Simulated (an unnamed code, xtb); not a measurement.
**C2HF2: where a starting geometry ends**

The starting geometry of this gas-phase doublet has its atoms placed at random.

```xyz
5

C    -1.1857    1.5096   -0.4780
C    -1.4482   -0.1975    0.4188
F    -0.6165    0.5282   -1.8010
F    -0.2941   -1.0514    0.4957
H    -0.3712   -0.0741    0.6473
```

Q: Guess where an optimisation with r2SCAN-D4/def2-SVP ends from this start.

A: It ends as `F/[C]=C\F`. Contacts that open: F4–H5 (0.99 → 2.06 Å). Contacts that close: C1–C2 (1.95 → 1.33 Å), C1–F3 (1.74 → 1.30 Å).

The energy falls by 10.20 eV over 14 steps:

```csv
step,E − E(last) (eV)
1,10.198
2,7.515
4,4.460
5,3.890
7,1.998
8,0.901
10,0.142
11,0.016
13,0.000
14,0.000
```

Final geometry (Å):

```yaml
atoms:
  - { symbol: C, position_ang: [-0.9628, 0.9062, -0.6222] }
  - { symbol: C, position_ang: [-0.7453, 0.0188, 0.3402] }
  - { symbol: F, position_ang: [-0.9618, 0.7781, -1.9177] }
  - { symbol: F, position_ang: [-0.4644, -1.2698, 0.0832] }
  - { symbol: H, position_ang: [-0.7813, 0.2815, 1.3993] }
```

From the same start GFN2-xTB reaches the same bonding as this run.

From so rough a start the end depends on the optimiser's path, so another program may land elsewhere. The end wasn't checked by frequencies. Open shells are spin-unrestricted. Run with the unnamed code, 2.7 min on 1 thread of AMD EPYC (Zen 3), on a shared host.
